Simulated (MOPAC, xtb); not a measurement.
Noncovalent pair: CH4O (SMILES CO) (first 6 atoms) with CH5N (SMILES CN); geometry from B3LYP-D3(BJ)/def2-TZVP, rigid monomers moved along the line of their centres of mass till H6···N8 is 1.71 Å.
(charge 0, multiplicity 1):
```xyz
13

C      0.73666     0.27661     0.26200
O      0.50166    -0.91356     0.98112
H     -0.19379     0.76658    -0.05503
H      1.30309     0.02065    -0.63455
H      1.32656     1.00479     0.83584
H      0.00762    -0.68724     1.79613
C      0.58820     0.03952     4.10239
N     -0.62423    -0.23861     3.32415
H      1.09458     0.90508     3.67486
H      1.26654    -0.80911     4.01709
H      0.40687     0.23588     5.16495
H     -1.26565     0.54484     3.35647
H     -1.11721    -1.04199     3.69612
```

Interaction energies are E(AB) − E(A) − E(B) at the monomers' geometry in the complex; basis-set methods are counterpoise corrected.

The state that AM1, PM6, PM7 reach isn't checked; PM7 holds dispersion and hydrogen-bond terms.

Run with MOPAC for AM1, PM6, PM7 (differences of heats of formation); xtb for the GFN methods. Each number belongs to the level named beside it.

Question: One of these levels gives -6.58 kcal/mol for the interaction energy. Name it.
A) PM7
B) GFN1-xTB
C) PM6
D) AM1

Answer: B, GFN1-xTB. The others give 3.22 (AM1), -1.00 (PM6), -3.76 (PM7)
